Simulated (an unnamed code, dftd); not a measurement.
System: H2O2, charge 0, singlet. H2O2 (SMILES OO).
B3LYP-D3(BJ)/def2-TZVP minimum from the unnamed code:
```
O
H 1 0.9680
O 1 1.4504 2 100.54
H 3 0.9680 1 100.54 2 115.91
```

Property: enthalpy of formation at 298 K (by atomisation, with harmonic B3LYP-D3(BJ) thermal terms and the atoms' measured values of the G2/97 table; no spin-orbit terms), in kcal/mol. Open shells are spin-unrestricted; no spin-orbit coupling. Correlated methods leave the cores frozen. Rows without X2C or -DK are non-relativistic. CBS(X,Y): correlation extrapolated as X^-3, Hartree-Fock from the larger set (Q,5: extrapolated as (X+1)exp(-9√X)). A bracket is a step between two methods taken in the basis named. The functionals are non-relativistic, so their misses hold any scalar relativity. '+ core + X2C': CCSD(T) terms for core correlation (cc-pwCVTZ) and scalar relativity (cc-pVTZ-DK). For partners of very few electrons the exact lower level stands in for a higher one.

Compared with CCSD(T)/CBS(cc-pVQZ,cc-pV5Z) + [CCSDT(Q) - CCSD(T)]/cc-pVTZ + [CCSDTQ - CCSDT(Q)]/cc-pVDZ + core + X2C (unnamed code): -32.9 kcal/mol.

Costs are rough ratios of core time, to one figure, on one kind of shared machine, summed over the single points of the molecules; atoms, geometries and frequencies are left out. The first row took roughly 1 core seconds; short runs hold start-up time.

```csv
level,program,cost relative to the first row,difference (kcal/mol)
PBE-D3(BJ)/def2-TZVPD,unnamed code + dftd3,1,-12.0
B3LYP-D3(BJ)/def2-TZVPD,unnamed code + dftd3,1,3.0
r2SCAN/def2-TZVPD,unnamed code,1,2.9
CCSD(T)/cc-pVTZ,unnamed code,4,11.3
CCSD(T)/cc-pVQZ,unnamed code,20,4.9
"CCSD(T)/CBS(cc-pVTZ,cc-pVQZ) + core + X2C",unnamed code,40,0.6
CCSDTQ/cc-pVDZ,unnamed code,400,32.9
```

The dearest row costs roughly 400 times the first. Costs within a factor of two don't rank. The table holds for this case alone.
